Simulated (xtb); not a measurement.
# triplet C2H3FS2: a chain of runs

Wanted: a structure relaxation (triplet C2H3FS2, GFN0-xTB), then vibrational wavenumbers (triplet C2H3FS2, GFN0-xTB) of C2H3FS2. 

The calculation is run with xtb 6.7.1.

4 further runs of the same task are left out: 4 set aside as unsound or not needed.

**1. The molecule**

C2H3FS2 has 8 atoms, charge 0, and is taken as a triplet. As SMILES of the parent species, `FCC(=S)S`. Geometry: a rough force-field guess. This is one conformer, not always the lowest. That shape belongs to the parent species and isn't relaxed for this state. The run starts from this shape.

Bond lengths: F1–C2 1.374 Å, C2–C3 1.537 Å, C3–S4 1.701 Å, C3–S5 1.733 Å, C2–H6 1.113 Å, C2–H7 1.119 Å, S5–H8 1.356 Å. Angles: F1–C2–C3 114.1°, C2–C3–S4 117.5°, C2–C3–S5 116.8°, S4–C3–S5 125.6°, F1–C2–H6 109.0°, F1–C2–H7 104.8°, C3–C2–H6 109.5°, C3–C2–H7 111.3°, C3–S5–H8 94.7°, H6–C2–H7 107.9°.

**2. A geometry optimisation at GFN0-xTB (run 1)**

mol.xyz

```xyz
8
C2H3FS2
F      0.18340000    -0.32290000     1.56830000
C      0.65290000     0.25880000     0.41490000
C     -0.25690000     0.05450000    -0.80750000
S      0.29450000     0.64360000    -2.30510000
S     -1.72400000    -0.83080000    -0.55050000
H      0.79760000     1.34830000     0.59240000
H      1.66070000    -0.20030000     0.25380000
H     -1.51610000    -1.00830000     0.77790000
```

Run with:

```
xtb --chrg 0 --uhf 2 -o vtight --gfn 0 --dipole -v -- mol.xyz | tee run.log
```

Log:

```text
* xtb version 6.7.1
[...]
          :  # basis functions                  38          :
[...]
          :  # electrons                        30          :
[...]
 Zeroth order Hamiltonian       ...        0 min,  0.000 sec (  9.782%)
[...]
   *** GEOMETRY OPTIMIZATION CONVERGED AFTER 34 ITERATIONS ***
[...]
         ::                     SUMMARY                     ::
         :::::::::::::::::::::::::::::::::::::::::::::::::::::
         :: total energy             -16.147943035983 Eh    ::
         :: gradient norm              0.000066600514 Eh/a0 ::
         :: HOMO-LUMO gap              2.797367908080 eV    ::
         ::.................................................::
         :: HOMO orbital eigv.        -8.718941895469 eV    ::
         :: LUMO orbital eigv.        -5.921573987389 eV    ::
         ::.................................................::
         :: H0 energy                -16.201437392169 Eh    ::
         :: repulsion energy           0.098668303568 Eh    ::
         :: electrostat energy        -0.030333532237 Eh    ::
         :: -> Gsolv                   0.000000000000 Eh    ::
         ::    -> Gsasa                0.000000000000 Eh    ::
         ::    -> Gshift               0.000000000000 Eh    ::
         :: dispersion energy         -0.002333817968 Eh    ::
         :: short-range corr.         -0.012506597177 Eh    ::
[...]
        16        1.0000           -0.3204152              -8.7189 (HOMO)
        17                         -0.2176138              -5.9216 (LUMO)
[...]
     #   Z          covCN         q      C6AA      α(0)
     1   9 F        0.787    -0.240    11.708     3.941
     2   6 C        3.691     0.105    21.273     6.676
     3   6 C        2.926    -0.027    30.208     8.985
     4  16 S        1.086    -0.078   142.155    20.168
     5  16 S        2.000    -0.011   138.942    19.874
     6   1 H        0.925     0.074     2.047     2.237
     7   1 H        0.924     0.063     2.162     2.299
     8   1 H        0.923     0.114     1.664     2.017
[...]
     #   Z sym  total        # sym  WBO       # sym  WBO       # sym  WBO
 ---------------------------------------------------------------------------
     1   9 F    1.142 --     2 C    0.912
     2   6 C    3.865 --     6 H    0.970     7 H    0.961     3 C    0.934
                             1 F    0.912
     3   6 C    3.587 --     4 S    1.452     5 S    1.172     2 C    0.934
     4  16 S    1.820 --     3 C    1.452     5 S    0.189
     5  16 S    2.371 --     3 C    1.172     8 H    0.953     4 S    0.189
     6   1 H    1.009 --     2 C    0.970
     7   1 H    1.009 --     2 C    0.961
     8   1 H    1.005 --     5 S    0.953
 ---------------------------------------------------------------------------
[...]
          | TOTAL ENERGY              -16.147943035983 Eh   |
          | GRADIENT NORM               0.000066600514 Eh/α |
          | HOMO-LUMO GAP               2.797367908080 eV   |
           -------------------------------------------------
[...]
```

Standard error:

```text
normal termination of xtb
```

It took 0.16 s on 1 thread of Intel Xeon Platinum 8488C (Sapphire Rapids), shared host.

Step by step:

| step | energy from the first frame kept (eV) |
| --- | --- |
| 0 | 0.0000 |
| 2 | -0.1035 |
| 4 | -0.1043 |
| 6 | -0.1055 |
| 8 | -0.1078 |
| 10 | -0.1110 |
| 12 | -0.1145 |
| 14 | 0.5870 |
| 16 | -0.0820 |
| 18 | -0.1296 |
| 20 | -0.1303 |
| 22 | -0.1414 |
| 24 | -0.1514 |
| 26 | -0.1577 |
| 28 | -0.1590 |
| 30 | -0.1593 |
| 32 | -0.1594 |
| 33 | -0.1594 |

After the run. Bond lengths: F1–C2 1.359 Å, C2–C3 1.522 Å, C3–S4 1.702 Å, C3–S5 1.774 Å, C2–H6 1.088 Å, C2–H7 1.091 Å, S5–H8 1.336 Å. Angles: F1–C2–C3 106.4°, C2–C3–S4 115.9°, C2–C3–S5 112.9°, S4–C3–S5 126.5°, F1–C2–H6 107.9°, F1–C2–H7 106.2°, C3–C2–H6 111.0°, C3–C2–H7 112.7°, C3–S5–H8 92.2°, H6–C2–H7 112.3°.

**3. Multiplicity 3: the harmonic vibrations at GFN0-xTB (run 2)**

detailed.inp

```
$chrg 0
$spin 2
$end
```

struc.xyz

```xyz
8
start
F     -0.04816     0.18059     1.54179
C      0.67427     0.26546     0.39415
C     -0.32671     0.18082    -0.74988
S      0.13414     0.94404    -2.19961
S     -1.44711    -1.18559    -0.58770
H      1.18838     1.22445     0.39205
H      1.36853    -0.57633     0.40853
H     -1.45124    -1.09054     0.74486
```

Run with:

```
xtb struc.xyz --input detailed.inp --hess --dipole -v --gfn 0 --parallel 1 | tee xtb.out
```

Log, cut to the lines that bear on the results:

```text
* xtb version 6.7.1
[...]
          :  # basis functions                  38          :
[...]
          :  # electrons                        30          :
[...]
 Zeroth order Hamiltonian       ...        0 min,  0.000 sec ( 10.411%)
[...]
         ::                     SUMMARY                     ::
         :::::::::::::::::::::::::::::::::::::::::::::::::::::
         :: total energy             -16.147943036170 Eh    ::
         :: gradient norm              0.000067438619 Eh/a0 ::
         :: HOMO-LUMO gap              2.797388095705 eV    ::
         ::.................................................::
         :: HOMO orbital eigv.        -8.718940657020 eV    ::
         :: LUMO orbital eigv.        -5.921552561315 eV    ::
         ::.................................................::
         :: H0 energy                -16.201438135514 Eh    ::
         :: repulsion energy           0.098668868941 Eh    ::
         :: electrostat energy        -0.030333576464 Eh    ::
         :: -> Gsolv                   0.000000000000 Eh    ::
         ::    -> Gsasa                0.000000000000 Eh    ::
         ::    -> Gshift               0.000000000000 Eh    ::
         :: dispersion energy         -0.002333818219 Eh    ::
         :: short-range corr.         -0.012506374914 Eh    ::
[...]
        16        1.0000           -0.3204152              -8.7189 (HOMO)
        17                         -0.2176131              -5.9216 (LUMO)
[...]
 projected vibrational frequencies (cm⁻¹)
eigval :       -0.00    -0.00     0.00     0.00     0.00     0.00
eigval :       76.87   183.51   234.25   235.70   296.28   399.27
eigval :      567.21   804.05   888.93   921.04   987.10  1127.64
eigval :     1184.75  1226.63  1406.60  2395.14  3043.37  3105.29
 reduced masses (amu)
   1: 27.44   2: 23.33   3: 23.97   4: 26.75   5: 24.27   6: 24.78   7: 15.24   8: 16.45
   9: 17.92  10: 22.23  11:  3.77  12: 22.54  13: 20.44  14: 13.35  15:  8.15  16:  6.20
  17:  7.25  18:  3.10  19: 10.59  20:  5.05  21:  2.28  22:  1.93  23:  1.72  24:  1.76
[...]
          | TOTAL ENERGY              -16.147943036170 Eh   |
          | TOTAL ENTHALPY            -16.097109086021 Eh   |
          | TOTAL FREE ENERGY         -16.135557289568 Eh   |
          | GRADIENT NORM               0.000067438619 Eh/α |
[...]
```

Standard error:

```text
normal termination of xtb
```

It also wrote vibspectrum:

```text
$vibrational spectrum
#  mode     symmetry     wave number   IR intensity    selection rules
#                         cm**(-1)      (km*mol⁻¹)        IR
     1                      -0.00         0.00000          -
     2                      -0.00         0.00000          -
     3                       0.00         0.00000          -
     4                       0.00         0.00000          -
     5                       0.00         0.00000          -
     6                       0.00         0.00000          -
     7        a             76.87         4.59920         YES
     8        a            183.51         2.54818         YES
     9        a            234.25         0.82597         YES
    10        a            235.70         1.77964         YES
    11        a            296.28         9.85748         YES
    12        a            399.27         0.23331         YES
    13        a            567.21         3.37646         YES
    14        a            804.05         1.21923         YES
    15        a            888.93         3.40412         YES
    16        a            921.04         0.90769         YES
    17        a            987.10         1.44623         YES
    18        a           1127.64         1.62881         YES
    19        a           1184.75         6.59287         YES
    20        a           1226.63         1.45921         YES
    21        a           1406.60         0.32572         YES
    22        a           2395.14        13.00896         YES
    23        a           3043.37         3.86897         YES
    24        a           3105.29         5.81289         YES
$end
```

Wall time 0.15 s (1 thread of Intel Xeon Platinum 8488C (Sapphire Rapids), shared host).

**4. Outcome**

| quantity | value |
| --- | --- |
| run 1, GFN0-xTB: total energy at the end | -16.14794 Eh |
| run 1, GFN0-xTB: dipole moment | 2.06 D |
| run 1, GFN0-xTB: HOMO energy (partly filled) | -8.72 eV |
| run 1, GFN0-xTB: LUMO energy | -5.92 eV |
| run 1, GFN0-xTB: dispersion energy | -6.13 kJ/mol |
| run 1, GFN0-xTB: mean polarisability (D4 model) | 66.2 bohr³ |
| multiplicity 3: total energy | -16.14794 Eh |
| multiplicity 3: dipole moment | 2.06 D |
| multiplicity 3: HOMO energy (partly filled) | -8.72 eV |
| multiplicity 3: LUMO energy | -5.92 eV |
| multiplicity 3: dispersion energy | -6.13 kJ/mol |
| multiplicity 3: mean polarisability (D4 model) | 66.2 bohr³ |
| multiplicity 3: lowest harmonic wavenumber | 77 cm⁻¹ |
| multiplicity 3: highest harmonic wavenumber | 3105 cm⁻¹ |
| multiplicity 3: zero-point energy | 114.1 kJ/mol |

What this shows: The optimisation (run 1, GFN0-xTB) took 34 steps and changed the energy by -0.159 eV. All 18 modes (multiplicity 3) are real, so the shape is a minimum at this level.
